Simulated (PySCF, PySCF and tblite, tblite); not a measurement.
# C5H9+: a path driven as rotation about a bond, and NMR exchange, part 2 of 2

PySCF and tblite. Atoms count from 0.

## 9. The path in numbers

Job settings and geometry (Å):

```
{"job": {"smiles": "C=C[CH+]CC", "charge": 1, "mult": 1, "motion": "rotation", "what": "allyl or dienyl ion", "atoms": [1, 2], "drives": [{"terms": [["t", [0, 1, 2, 3], 0.25], ["t", [0, 1, 2, 8], 0.25], ["t", [7, 1, 2, 3], 0.25], ["t", [7, 1, 2, 8], 0.25]], "by": 180, "n": 12}], "study": "path", "level": {"kind": "nmr", "xc": "B3LYP", "basis": "pcSseg-1"}, "fields": [270, 600, 700], "first": 1, "seed": 764, "kind": "path"}, "charge": 1, "multiplicity": 1}
C      2.672899     0.299683    -0.451492
C      1.522202     0.345963     0.265546
C      0.299802    -0.063084    -0.286405
C     -0.955796    -0.029705     0.409567
C     -2.204031    -0.332984    -0.395292
H      2.693249    -0.054885    -1.472214
H      3.612881     0.622535    -0.030205
H      1.536331     0.714187     1.284486
H      0.309165    -0.431776    -1.309489
H     -0.861857    -0.761667     1.236477
H     -1.052208     0.907903     0.981096
H     -2.123805    -1.286097    -0.912635
H     -3.073234    -0.370367     0.254486
H     -2.376276     0.439822    -1.141765
```

The program printed:

```text
stationary points (kcal/mol above the start)
  n  kind          group   xTB      DFT    lowest mode
  0  minimum      C1       0.00     0.00      33.1
  1  saddle       C1      12.45    22.72    -378.6
  2  minimum      C1       2.91     3.38      77.6

GFN2-xTB energies: T/K, barrier G, reaction G (kcal/mol), k forward, k back (1/s)
 150.00    11.27     3.15   0.000118       4.62
 200.00    11.36     3.19       1.62    4.9e+03
 250.00    11.45     3.22        508    3.3e+05
 298.15    11.55     3.25   2.13e+04    5.1e+06
 350.00    11.65     3.27   3.85e+05   4.26e+07
 400.00    11.76     3.30   3.13e+06   1.98e+08
 500.00    11.98     3.34   6.04e+07   1.74e+09

B3LYP/pcSseg-1 + D3(BJ) energies: T/K, barrier G, reaction G (kcal/mol), k forward, k back (1/s)
 150.00    21.55     3.63   1.27e-19   2.43e-14
 200.00    21.63     3.66   9.59e-12   9.58e-08
 250.00    21.73     3.69    5.3e-07   0.000894
 298.15    21.82     3.72   0.000628      0.334
 350.00    21.93     3.75      0.148       32.4
 400.00    22.03     3.77       7.62        876
 500.00    22.26     3.81   1.95e+03   9.06e+04
```

Barriers by level (kcal/mol; entropies in cal/(mol K)). Zero-point and thermal terms come from xTB in every row. ΔG‡ leaves symmetry out; the rate counts one path; effective ΔG‡, where given, is the barrier that would give that rate by Eyring's equation alone:

| level | ΔE‡ | with zero-point | ΔH‡ | ΔS‡ | ΔG‡ (298 K) | ΔE of reaction | k at 298 K (1/s) | effective ΔG‡ |
| --- | --- | --- | --- | --- | --- | --- | --- | --- |
| GFN2-xTB | 12.45 | 11.11 | 10.76 | -2.6 | 11.55 | 2.91 | 2.1e+04 | 11.55 |
| B3LYP/pcSseg-1 + D3(BJ) | 22.72 | 21.38 | 21.04 | -2.6 | 21.82 | 3.39 | 0.00063 | 21.82 |

Sites that the driver pairs across this motion, and where their lines would merge (no couplings; faster rotations or exchange between molecules can average them sooner):

| nucleus | sites: shielding (ppm) | proton frequency (MHz) | spread (Hz) | coalescence (K) | lines at 298 K |
| --- | --- | --- | --- | --- | --- |
| 13C | C0: -26.7; C0 (end): -14.4 | 700 | 2165 | not given | – |
| 13C | C4: 168.2; C4 (end): 165.2 | 700 | 544 | not given | – |
| 13C | C1: 28.7; C1 (end): 31.7 | 700 | 536 | not given | – |
| 13C | C2: -89.7; C2 (end): -87.1 | 700 | 456 | not given | – |
| 1H | H9: 27.42; H9 (end): 27.97 | 700 | 382 | not given | – |
| 1H | H6: 22.52; H6 (end): 23.04 | 700 | 362 | not given | – |
| 1H | H8: 21.40; H8 (end): 20.90 | 700 | 349 | not given | – |
| 1H | H5: 23.02; H5 (end): 22.67 | 700 | 243 | not given | – |

A dash: the driver gave no coalescence for this row (it judged the minor form too scarce).

Rows that set an atom against itself at the end compare its shielding in the two forms.

## 10. Shieldings, start: B3LYP/pcSseg-1

Job settings and geometry (Å):

```
{"job": {"kind": "nmr", "xc": "B3LYP", "basis": "pcSseg-1", "scf": {"max_cycle": 2}, "pop": false}, "charge": 1, "multiplicity": 1}
C      2.672899     0.299683    -0.451492
C      1.522202     0.345963     0.265546
C      0.299802    -0.063084    -0.286405
C     -0.955796    -0.029705     0.409567
C     -2.204031    -0.332984    -0.395292
H      2.693249    -0.054885    -1.472214
H      3.612881     0.622535    -0.030205
H      1.536331     0.714187     1.284486
H      0.309165    -0.431776    -1.309489
H     -0.861857    -0.761667     1.236477
H     -1.052208     0.907903     0.981096
H     -2.123805    -1.286097    -0.912635
H     -3.073234    -0.370367     0.254486
H     -2.376276     0.439822    -1.141765
```

The program printed:

```text
final grid: 104392 points
cycle   1  E = -195.5761727826  dE =  6.512e-01  |g| = 3.351e-01  |ddm| = 3.170e+00
cycle   2  E = -195.5613730232  dE =  1.480e-02  |g| = 4.191e-01  |ddm| = 7.433e-01
SCF not converged, last energy = -195.5613730232
```

It took 2.7 s on 1 thread of Arm Neoverse V1, shared host; peak memory 0.56 GiB.

**What went wrong.** The cap of 2 cycles ended the SCF at a gradient of 4.2e-01. Cure: raise the cap. Numbers from the part that failed are no properties of the molecule.

## 11. Single-point energy, saddle of leg 1: B3LYP/pcSseg-1

Job settings and geometry (Å):

```
{"job": {"kind": "sp", "xc": "B3LYP", "basis": "pcSseg-1", "scf": {"max_cycle": 2}, "pop": false}, "charge": 1, "multiplicity": 1}
C      2.600243     0.714983     0.027427
C      1.604916    -0.141946     0.138015
C      0.290910    -0.260244    -0.389189
C     -0.899588     0.199942     0.253935
C     -2.214895    -0.484791    -0.079181
H      2.504928     1.616839    -0.555269
H      3.540852     0.559205     0.525244
H      1.739370    -1.039865     0.763352
H      0.179527    -0.800543    -1.330781
H     -0.778543     0.411450     1.321342
H     -0.924805     1.210797    -0.222387
H     -2.277784    -1.431859     0.453176
H     -3.052925     0.128869     0.237715
H     -2.312207    -0.682838    -1.143400
```

The program printed:

```text
final grid: 104392 points
cycle   1  E = -195.5138690359  dE =  7.347e-01  |g| = 4.476e-01  |ddm| = 3.180e+00
cycle   2  E = -195.4281951172  dE =  8.567e-02  |g| = 7.302e-01  |ddm| = 1.148e+00
SCF not converged, last energy = -195.4281951172
```

It took 2.7 s on 1 thread of Arm Neoverse V1, shared host; peak memory 0.56 GiB.

Why it failed: The cap of 2 cycles ended the SCF at a gradient of 7.3e-01. Cure: raise the cap. Numbers from the part that failed are no properties of the molecule.

## 12. Shieldings, end: B3LYP/pcSseg-1

Job settings and geometry (Å):

```
{"job": {"kind": "nmr", "xc": "B3LYP", "basis": "pcSseg-1", "scf": {"max_cycle": 2}, "pop": false}, "charge": 1, "multiplicity": 1}
C      2.211726     0.872476    -0.160842
C      1.703479    -0.367450     0.038794
C      0.338528    -0.699107    -0.009403
C     -0.770318     0.200357     0.151162
C     -2.095546    -0.242070    -0.456774
H      1.603578     1.712036    -0.463873
H      3.272848     1.054911    -0.085799
H      2.394370    -1.187305     0.204025
H      0.097649    -1.752132    -0.134815
H     -0.918886     0.206060     1.251265
H     -0.520779     1.241358    -0.081405
H     -2.347292    -1.263597    -0.183444
H     -2.898103     0.409563    -0.124836
H     -2.038420    -0.186199    -1.541853
```

The program printed:

```text
final grid: 104392 points
cycle   1  E = -195.5700552470  dE =  6.520e-01  |g| = 3.359e-01  |ddm| = 3.177e+00
cycle   2  E = -195.5500292404  dE =  2.003e-02  |g| = 4.429e-01  |ddm| = 7.298e-01
SCF not converged, last energy = -195.5500292404
```

Run time: 2.8 s. Hardware: 1 thread of Arm Neoverse V1, shared host; peak memory 0.56 GiB.

Diagnosis: The cap of 2 cycles ended the SCF at a gradient of 4.4e-01. Cure: raise the cap. Numbers from the part that failed are no properties of the molecule.

## 13. Second level: B3LYP/pcSseg-1 + D3(BJ)

Job settings and geometry (Å):

```
{"job": {"smiles": "C=C[CH+]CC", "charge": 1, "mult": 1, "motion": "rotation", "what": "allyl or dienyl ion", "atoms": [1, 2], "drives": [{"terms": [["t", [0, 1, 2, 3], 0.25], ["t", [0, 1, 2, 8], 0.25], ["t", [7, 1, 2, 3], 0.25], ["t", [7, 1, 2, 8], 0.25]], "by": 180, "n": 12}], "study": "path", "level": {"kind": "nmr", "xc": "B3LYP", "basis": "pcSseg-1", "bad": "too few SCF cycles", "scf": {"max_cycle": 2}}, "fields": [270, 600, 700], "first": 1, "seed": 764, "kind": "pathvar"}, "charge": 1, "multiplicity": 1}
C      2.672899     0.299683    -0.451492
C      1.522202     0.345963     0.265546
C      0.299802    -0.063084    -0.286405
C     -0.955796    -0.029705     0.409567
C     -2.204031    -0.332984    -0.395292
H      2.693249    -0.054885    -1.472214
H      3.612881     0.622535    -0.030205
H      1.536331     0.714187     1.284486
H      0.309165    -0.431776    -1.309489
H     -0.861857    -0.761667     1.236477
H     -1.052208     0.907903     0.981096
H     -2.123805    -1.286097    -0.912635
H     -3.073234    -0.370367     0.254486
H     -2.376276     0.439822    -1.141765
```

The program printed:

```text
stationary points (kcal/mol above the start)
  n  kind          group   xTB      DFT    lowest mode
  0  minimum      C1       0.00     0.00      33.1
  1  saddle       C1      12.45    83.61    -378.6
  2  minimum      C1       2.91     6.83      77.6

GFN2-xTB energies: T/K, barrier G, reaction G (kcal/mol), k forward, k back (1/s)
 150.00    11.27     3.15   0.000118       4.62
 200.00    11.36     3.19       1.62    4.9e+03
 250.00    11.45     3.22        508    3.3e+05
 298.15    11.55     3.25   2.13e+04    5.1e+06
 350.00    11.65     3.27   3.85e+05   4.26e+07
 400.00    11.76     3.30   3.13e+06   1.98e+08
 500.00    11.98     3.34   6.04e+07   1.74e+09

B3LYP/pcSseg-1 + D3(BJ) energies: T/K, barrier G, reaction G (kcal/mol), k forward, k back (1/s)
 150.00    82.44     7.07  2.42e-108   4.91e-98
 200.00    82.52     7.11   2.77e-78   1.62e-70
 250.00    82.62     7.14   3.11e-60   5.42e-54
 298.15    82.71     7.17   1.46e-48   2.61e-43
 350.00    82.82     7.19   1.41e-39   4.37e-35
 400.00    82.93     7.22    4.1e-33    3.6e-29
 500.00    83.15     7.26   4.73e-24   7.05e-21
```

This level is unsound on purpose: too few SCF cycles. Its values are not to be used.

The study is incomplete (a stage failed or time ran out), so no barrier is given.

## 14. Summary of results

The summary covers parts 1 to 2.

| quantity | value |
| --- | --- |
| barrier (B3LYP/pcSseg-1 + D3(BJ)) | ΔE‡ 22.7, ΔG‡(298 K) 21.8 kcal/mol |
| barrier (GFN2-xTB) | ΔE‡ 12.4 kcal/mol |
| rate at 298 K | 0.00063 s⁻¹ |
| end of the path | 3.4 kcal/mol from the start |
| stages that failed or stayed incomplete | 4 |

**Reading.** DFT puts the top 22.7 kcal/mol above the start (xTB: 12.4); the rate from the DFT barrier is 0.00063 s⁻¹ at 298 K. An error of 1.4 kcal/mol changes that rate tenfold.
